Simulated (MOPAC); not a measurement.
# C4H8 (1-butene): AM1, part 2 of 2

MOPAC 23.2.5. Earlier steps stand in the parts before.

**3. The doublet cation: a single-point energy at AM1**

File job.mop:

```
AM1 DISP UHF CHARGE=1 1SCF THREADS=1 AUX(PRECISION=6)
C4H8, AM1

C     -0.985049 1     1.309187 1    -0.539163 1
C     -0.702335 1     0.682387 1     0.599868 1
C      0.217775 1    -0.469099 1     0.755589 1
C      0.873631 1    -0.930282 1    -0.520558 1
H     -0.549756 1     1.024670 1    -1.505936 1
H     -1.679377 1     2.158729 1    -0.578727 1
H     -1.168598 1     1.008996 1     1.546524 1
H     -0.358933 1    -1.324653 1     1.204949 1
H      1.013987 1    -0.187864 1     1.499510 1
H      1.481633 1    -0.109948 1    -0.973055 1
H      0.107410 1    -1.252186 1    -1.266644 1
H      1.548546 1    -1.795735 1    -0.312864 1
```

Command:

```bash
mopac job.mop
```

job.out:

```text
MOPAC v23.2.5
AM1 CALCULATION RESULTS

 *  AM1        - The AM1 Hamiltonian to be used
 *  UHF        - UNRESTRICTED HARTREE-FOCK CALCULATION
 *
 *
 *
 *                 CHARGE ON SYSTEM = +1
 *
 *
 *
 *  1SCF       - DO 1 SCF AND THEN STOP
 *  THREADS=1  - MULTI-THREADING NOT USED
 *  AUX        - OUTPUT AUXILIARY INFORMATION
 *  DISP       - PRINT DISPERSION AND HYDROGEN BOND ENERGIES
AM1 DISP UHF CHARGE=1 1SCF THREADS=1 AUX(PRECISION=6)
 C4H8, AM1

   ATOM   CHEMICAL          X               Y               Z
  NUMBER   SYMBOL      (ANGSTROMS)     (ANGSTROMS)     (ANGSTROMS)

     1       C         -0.98504900  *   1.30918700  *  -0.53916300  *
     2       C         -0.70233500  *   0.68238700  *   0.59986800  *
     3       C          0.21777500  *  -0.46909900  *   0.75558900  *
     4       C          0.87363100  *  -0.93028200  *  -0.52055800  *
     5       H         -0.54975600  *   1.02467000  *  -1.50593600  *
     6       H         -1.67937700  *   2.15872900  *  -0.57872700  *
     7       H         -1.16859800  *   1.00899600  *   1.54652400  *
     8       H         -0.35893300  *  -1.32465300  *   1.20494900  *
     9       H          1.01398700  *  -0.18786400  *   1.49951000  *
    10       H          1.48163300  *  -0.10994800  *  -0.97305500  *
    11       H          0.10741000  *  -1.25218600  *  -1.26664400  *
    12       H          1.54854600  *  -1.79573500  *  -0.31286400  *

          CARTESIAN COORDINATES

    NO.       ATOM           X           Y           Z

     1         C         -0.9850      1.3092     -0.5392
     2         C         -0.7023      0.6824      0.5999
     3         C          0.2178     -0.4691      0.7556
     4         C          0.8736     -0.9303     -0.5206
     5         H         -0.5498      1.0247     -1.5059
     6         H         -1.6794      2.1587     -0.5787
     7         H         -1.1686      1.0090      1.5465
     8         H         -0.3589     -1.3247      1.2049
     9         H          1.0140     -0.1879      1.4995
    10         H          1.4816     -0.1099     -0.9731
    11         H          0.1074     -1.2522     -1.2666
    12         H          1.5485     -1.7957     -0.3129

           Empirical Formula: C4 H8  =    12 atoms

      MOLECULAR POINT GROUP   :   Cs

          UHF CALCULATION, NO. OF ALPHA ELECTRONS =   12
                           NO. OF BETA  ELECTRONS =   11

 -------------------------------------------------------------------------------
 AM1 DISP UHF CHARGE=1 1SCF THREADS=1 AUX(PRECISION=6)
 C4H8, AM1

     1SCF WAS SPECIFIED, SO BFGS WAS NOT USED
     SCF FIELD WAS ACHIEVED

                              AM1 CALCULATION

          FINAL HEAT OF FORMATION =        221.25903 KCAL/MOL =     925.74780 KJ/MOL

          TOTAL ENERGY            =     -14125.89335 KCAL/MOL = ELECTRONIC ENERGY + CORE-CORE REPULSION
          ENERGY OF ATOMS         =      14347.15238 KCAL/MOL
                              SUM =        221.25903 KCAL/MOL
          DISPERSION ENERGY       =          0.00000 KCAL/MOL
                              SUM =        221.25903 KCAL/MOL = FINAL HEAT OF FORMATION

          TOTAL ENERGY            =       -612.55671 EV
          ELECTRONIC ENERGY       =      -2178.87718 EV
          CORE-CORE REPULSION     =       1566.32046 EV
          COSMO AREA              =        108.93 SQUARE ANGSTROMS
          COSMO VOLUME            =         94.57 CUBIC ANGSTROMS

          IONIZATION POTENTIAL    =         16.777401 EV
          ALPHA SOMO LUMO (EV)    =        -16.777 -6.476
          BETA  SOMO LUMO (EV)    =        -17.017 -9.168
          NO. OF ALPHA ELECTRONS  =         12
          NO. OF BETA  ELECTRONS  =         11
          MOLECULAR WEIGHT        =         56.1072         POINT GROUP:  Cs

          MOLECULAR DIMENSIONS (Angstroms)

            Atom       Atom       Distance
            H    12    H     6     5.11155
            H     5    H     7     3.10683
            H     8    H    10     1.82220

          SCF CALCULATIONS        =          1

          WALL-CLOCK TIME         =      0.016 SECONDS
          COMPUTATION TIME        =      0.015 SECONDS

   ATOM   CHEMICAL          X               Y               Z
  NUMBER   SYMBOL      (ANGSTROMS)     (ANGSTROMS)     (ANGSTROMS)

     1       C         -0.98504900  *   1.30918700  *  -0.53916300  *
     2       C         -0.70233500  *   0.68238700  *   0.59986800  *
     3       C          0.21777500  *  -0.46909900  *   0.75558900  *
     4       C          0.87363100  *  -0.93028200  *  -0.52055800  *
     5       H         -0.54975600  *   1.02467000  *  -1.50593600  *
     6       H         -1.67937700  *   2.15872900  *  -0.57872700  *
     7       H         -1.16859800  *   1.00899600  *   1.54652400  *
     8       H         -0.35893300  *  -1.32465300  *   1.20494900  *
     9       H          1.01398700  *  -0.18786400  *   1.49951000  *
    10       H          1.48163300  *  -0.10994800  *  -0.97305500  *
    11       H          0.10741000  *  -1.25218600  *  -1.26664400  *
    12       H          1.54854600  *  -1.79573500  *  -0.31286400  *

                             CARTESIAN COORDINATES

   1    C       -0.985049000     1.309187000    -0.539163000
   2    C       -0.702335000     0.682387000     0.599868000
   3    C        0.217775000    -0.469099000     0.755589000
   4    C        0.873631000    -0.930282000    -0.520558000
   5    H       -0.549756000     1.024670000    -1.505936000
   6    H       -1.679377000     2.158729000    -0.578727000
   7    H       -1.168598000     1.008996000     1.546524000
   8    H       -0.358933000    -1.324653000     1.204949000
   9    H        1.013987000    -0.187864000     1.499510000
  10    H        1.481633000    -0.109948000    -0.973055000
  11    H        0.107410000    -1.252186000    -1.266644000
  12    H        1.548546000    -1.795735000    -0.312864000

           Empirical Formula: C4 H8  =    12 atoms

      MOLECULAR POINT GROUP   :   Cs

          ALPHA EIGENVALUES
 -43.30313 -36.90036 -31.16774 -26.01416 -22.89202 -21.17960 -21.11255 -19.15982
 -18.04684 -17.94586 -17.28146 -16.77740  -6.47606  -2.86896  -2.61148  -2.17818
  -1.67553  -1.51552  -1.38953  -1.00800  -0.72417  -0.05605   0.02587   0.57623

           BETA EIGENVALUES
 -42.64596 -36.32529 -30.89019 -25.64457 -22.70571 -20.98318 -20.48501 -19.05118
 -17.89420 -17.23216 -17.01667  -9.16830  -4.79123  -2.61454  -2.38170  -1.97067
  -1.38226  -1.35661  -1.22565  -0.92788  -0.68553  -0.04143   0.03266   0.57752

              NET ATOMIC CHARGES AND DIPOLE CONTRIBUTIONS

  ATOM NO.   TYPE          CHARGE      No. of ELECS.   s-Pop       p-Pop
    1          C           0.043946        3.9561     1.28356     2.67250
    2          C           0.093134        3.9069     1.26965     2.63721
    3          C          -0.206849        4.2068     1.22682     2.98003
    4          C          -0.250470        4.2505     1.22827     3.02220
    5          H           0.186437        0.8136     0.81356
    6          H           0.188874        0.8111     0.81113
    7          H           0.186601        0.8134     0.81340
    8          H           0.206399        0.7936     0.79360
    9          H           0.205937        0.7941     0.79406
   10          H           0.103041        0.8970     0.89696
   11          H           0.102988        0.8970     0.89701
   12          H           0.139963        0.8600     0.86004
 DIPOLE           X         Y         Z       TOTAL
 POINT-CHG.    -1.799     1.999     0.631     2.763
 HYBRID        -0.137     0.145     0.075     0.213
 SUM           -1.936     2.145     0.706     2.974

          ATOMIC ORBITAL ELECTRON POPULATIONS

     Atom    s        px        py        pz
    1  C   1.28356   0.80651   0.87352   0.99247
    2  C   1.26965   0.78806   0.84781   1.00134
    3  C   1.22682   0.97674   0.94457   1.05872
    4  C   1.22827   1.02951   1.05609   0.93659
    5  H   0.81356
    6  H   0.81113
    7  H   0.81340
    8  H   0.79360
    9  H   0.79406
   10  H   0.89696
   11  H   0.89701
   12  H   0.86004

                    (SZ)    =    0.500000
                    (S**2)  =    0.755802

          ATOMIC ORBITAL SPIN POPULATIONS

    Atom   Total    s     px     py     pz
         Atomic
    1  C  0.6256  0.029  0.332  0.233  0.032
    2  C  0.3243  0.014  0.179  0.124  0.007
    3  C  0.0156 -0.003  0.019  0.006 -0.007
    4  C -0.0011 -0.000 -0.000 -0.000 -0.001
    5  H -0.0319 -0.032
    6  H -0.0321 -0.032
    7  H -0.0174 -0.017
    8  H  0.0561  0.056
    9  H  0.0555  0.056
   10  H  0.0032  0.003
   11  H  0.0032  0.003
   12  H -0.0011 -0.001

 *                    *
 * JOB ENDED NORMALLY *
 *                    *

 TOTAL JOB TIME:             0.03 SECONDS

 == MOPAC DONE ==
```

Wall time 0.04 s (1 thread of Arm Neoverse N1, shared host).

**4. Outcome**

What follows sums up all 2 parts.

At AM1:

```
                                          quantity           value
                     run 2, AM1: heat of formation    0.8 kcal/mol
            run 2, AM1: lowest harmonic wavenumber        107 cm⁻¹
           run 2, AM1: highest harmonic wavenumber       3215 cm⁻¹
                     run 2, AM1: zero-point energy    286.3 kJ/mol
                      doublet cation: total energy    -22.51104 Eh
        doublet cation: HOMO energy (over α and β)       -16.78 eV
        doublet cation: LUMO energy (over α and β)        -9.17 eV
                 doublet cation: heat of formation  221.3 kcal/mol
                              doublet cation: ⟨S²⟩           0.756
vertical ionisation energy (to the doublet cation)        9.560 eV
```

**Reading.** Removing an electron at fixed nuclei costs 9.56 eV (220 kcal/mol). All 30 modes (run 2, AM1) are real, so the shape is a minimum at this level.
